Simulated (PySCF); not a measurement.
Screening by computed properties: pick the candidate that meets the target.

Each SMILES stands for a single optimised conformer of the isolated species (atoms past krypton carry core potentials, spin–orbit coupling is left out); the electronic structure was computed with PySCF and density fitting.

Dipoles, sizes and rotational constants follow the conformer. The torsions of the flexible species, by atom-mapped SMILES:
- `[CH3:1][NH:2][GeH2:3][SH:4]`: C1–N2–Ge3–S4 56°, H–S4–Ge3–N2 70°
- `[CH3:1][C:2]#[C:3][GeH2:4][NH:5][CH3:6]`: C3–Ge4–N5–C6 -177°
- `[CH3:1][O+:2]1[AlH2-:3][O+:4]([CH3:5])[AlH-:6]1[CH2:7][C:8]#[N:9]`: O4–Al6–C7–C8 53°
- `[NH2:1][CH2:2][GeH2:3][SH:4]`: N1–C2–Ge3–S4 -43°, H–N1–C2–Ge3 165°, H–N1–C2–Ge3 -75°, H–S4–Ge3–C2 22°
- `[CH3:1][C:2]([CH3:3])([CH3:4])[SiH2:5][PH2:6]`: C1–C2–Si5–P6 -59°, H–P6–Si5–C2 180°, H–P6–Si5–C2 87°

The conformers of `C=CC[C@@H]1[SiH2]OC[C@@H]1Cl` aren't listed.

(1) Wanted: lowest triplet excitation (Tamm–Dancoff) between 5.2 eV and 5.7 eV (TDA CAM-B3LYP/def2-SVPD) and static isotropic polarisability below 120 au (CAM-B3LYP/def2-SVPD), at PBE0-D3(BJ)/def2-SVP geometries. Which candidate meets both?
A. `FP(F)F`
B. `CC#[C][GeH2][NH]C`
C. `C[NH][GeH2][SH]`
D. `C[CH2][In]([CH2]C)[CH2]C(C)C`
E. `[PH3]->[Pd](<-[PH3])(<-[PH3])<-[PH3]`
F. `C(=C)C[C@H]1[C@@H](Cl)CO[SiH2]1`

(2) Wanted: smallest rotational constant above 1.3 GHz (PBE0-D3(BJ)/def2-SVP) and vertical ionisation energy below 9 eV (ΔSCF CAM-B3LYP/def2-SVPD), at PBE0-D3(BJ)/def2-SVP geometries. Which candidate meets both?
A. `C[O+]1[AlH2-][O+](C)[AlH-]1[CH2]C#N`
B. `CC#[C][GeH2][NH]C`
C. `C[NH][GeH2][SH]`
D. `N[CH2][GeH2][SH]`

(3) Wanted: dipole moment below 0.5 D (CAM-B3LYP/def2-SVPD) and lowest singlet excitation below 5.74 eV (TDDFT CAM-B3LYP/def2-SVPD), at PBE0-D3(BJ)/def2-SVP geometries. Which candidate meets both?
A. `P[SiH2]C(C)(C)C`
B. `C[NH][GeH2][SH]`
C. `N[CH2][GeH2][SH]`
D. `FP(F)F`
E. `[PH3]->[Pd](<-[PH3])(<-[PH3])<-[PH3]`

(4) Wanted: electronic spatial extent ⟨r²⟩ about the centre of nuclear charge between 1000 bohr² and 1500 bohr² (CAM-B3LYP/def2-SVPD) and HOMO–LUMO gap above 9.5 eV (CAM-B3LYP/def2-SVPD), at PBE0-D3(BJ)/def2-SVP geometries. Which candidate meets both?
A. `FP(F)F`
B. `C[O+]1[AlH2-][O+](C)[AlH-]1[CH2]C#N`
C. `CC(C)(C)[SiH2]P`
D. `C[NH][GeH2][SH]`

Answers

(1) C. Computed values:
```csv
species,lowest triplet excitation (Tamm–Dancoff),static isotropic polarisability
C[CH2][In]([CH2]C)[CH2]C(C)C,3.96 eV,136.6 au
C(=C)C[C@H]1[C@@H](Cl)CO[SiH2]1,4.37 eV,111.4 au
[PH3]->[Pd](<-[PH3])(<-[PH3])<-[PH3],4.65 eV,157.5 au
CC#[C][GeH2][NH]C,5.01 eV,88.6 au
C[NH][GeH2][SH],5.45 eV,74.9 au
FP(F)F,5.92 eV,25.9 au
```

(2) C. Computed values:
| species | smallest rotational constant | vertical ionisation energy |
| --- | --- | --- |
| C[O+]1[AlH2-][O+](C)[AlH-]1[CH2]C#N | 0.640 GHz | 9.81 eV |
| CC#[C][GeH2][NH]C | 0.858 GHz | 8.67 eV |
| C[NH][GeH2][SH] | 1.744 GHz | 8.92 eV |
| N[CH2][GeH2][SH] | 1.814 GHz | 9.04 eV |

(3) E. Computed values:
| species | dipole moment | lowest singlet excitation |
| --- | --- | --- |
| [PH3]->[Pd](<-[PH3])(<-[PH3])<-[PH3] | 0.02 D | 4.95 eV |
| P[SiH2]C(C)(C)C | 0.93 D | 6.44 eV |
| FP(F)F | 1.37 D | 8.09 eV |
| C[NH][GeH2][SH] | 1.67 D | 5.79 eV |
| N[CH2][GeH2][SH] | 3.54 D | 5.69 eV |

(4) C. Computed values:
```
                            species  electronic spatial extent ⟨r²⟩ about the centre of nuclear charge  HOMO–LUMO gap
                             FP(F)F                                                          270 bohr²       11.54 eV
                    C[NH][GeH2][SH]                                                          715 bohr²        8.93 eV
                    CC(C)(C)[SiH2]P                                                         1135 bohr²        9.60 eV
C[O+]1[AlH2-][O+](C)[AlH-]1[CH2]C#N                                                         1836 bohr²        9.33 eV
```

Wall-clock times: PBE0-D3(BJ)/def2-SVP geometry optimisation (4 runs, 11 to 20 atoms), 30 s to 19 min each on one thread; TDDFT CAM-B3LYP/def2-SVPD (9 runs, 4 to 28 atoms), 7.9 s to 19 min each on 1 to 2 threads. They ran on various AMD EPYC, Arm Neoverse and Intel Xeon processors (where recorded). Each time covers all that its run computed. Some hosts were shared, so the times are rough.
